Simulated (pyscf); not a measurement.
HC≡C–CH=CH₂ -> :HC–CH=C=CH₂ [singlet], a hydrogen shift (singlet surface; C–H broken, C–H formed). Structures and frequencies: ωB97X-D3(BJ)/def2-SVP in PySCF. MP2 and CC: frozen core, UHF for open shells. ΔMP2 is the change of the MP2 total energy from the triple- to the quadruple-zeta basis. Energies in eV from the reactant's lowest minimum found.

Small-basis levels: PySCF, no dispersion term, spherical d functions. 

Quick HF/STO-3G single points give ΔE‡ = 5.74 eV and ΔE = +3.30 eV. What does CCSD(T)/def2-TZVPP + ΔMP2(QZVPP) give, and how far is the quick result from it?

CCSD(T)/def2-TZVPP + ΔMP2(QZVPP) gives ΔE‡ = 3.98 eV and ΔE = +3.07 eV. HF/STO-3G lies 1.76 eV over it in the barrier and 0.24 eV over it in the reaction energy, so on this step it does not hold to within 0.13 eV. CCSD(T)/def2-TZVPP + ΔMP2(QZVPP) has limits of its own. One saddle was located; it need not be the lowest between these sides. A restricted singlet here is unstable towards spin polarisation, as is usual where a triplet lies low; its energy is less safe. The CCSD(T) − MP2 part came from the unnamed code, without density fitting, on the same reference. The largest closed-shell T1 diagnostic is 0.037, which may signal static correlation.
